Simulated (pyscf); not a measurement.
HO–Al(OH)–F (SMILES [OH][Al]([OH])[F]) + H₂O (SMILES O) → H₂O (SMILES O) + HO–Al(OH)–F (SMILES [OH][Al]([OH])[F]) (four-centre exchange; singlet surface; Al–O, H–O broken, H–O, Al–O formed). Single points on ωB97X-D3(BJ)/def2-SVP structures (PySCF, gas phase). Energies in kcal/mol from the separated reactants.

```tsv
level	barrier	reaction energy
r²SCAN/def2-TZVP	___	0.0
B3LYP-D3(BJ)/def2-TZVP	-15.9	0.0
PBE0-D3(BJ)/def2-TZVP	-18.0	0.0
M06-2X/def2-TZVP	___	0.0
ωB97M-D3(BJ)/def2-TZVP	-15.8	0.0
HF/def2-TZVP	-5.4	0.0
```

Q: Complete the blanks.

A: 
- r²SCAN/def2-TZVP, barrier: -19.0
- M06-2X/def2-TZVP, barrier: -19.0

On the reactant side the descent ends in an adduct with a Al–O contact, 27.0 kcal/mol under the separated species and 10.2 kcal/mol under the saddle at ωB97X-D3(BJ)/def2-TZVP. On the product side the descent ends in an adduct with a Al–O contact, 27.3 kcal/mol under the separated species and 10.5 kcal/mol under the saddle at ωB97X-D3(BJ)/def2-TZVP. At r²SCAN, B3LYP-D3(BJ), PBE0-D3(BJ), M06-2X, ωB97M-D3(BJ), HF the saddle lies under the separated reactants, which points to a path from their complex (located at ωB97X-D3(BJ) alone). At r²SCAN, B3LYP-D3(BJ), PBE0-D3(BJ), M06-2X, ωB97M-D3(BJ), HF the saddle lies under the separated products, which points to a path from their complex (located at ωB97X-D3(BJ) alone). What is counted as formed (Al–O) is already present as a longer contact in the reactant adduct; forming that adduct is a step of its own. What is counted as broken (Al–O) persists as a longer contact in the product adduct; parting that adduct is a step of its own. One saddle was located; it need not be the lowest between these sides.
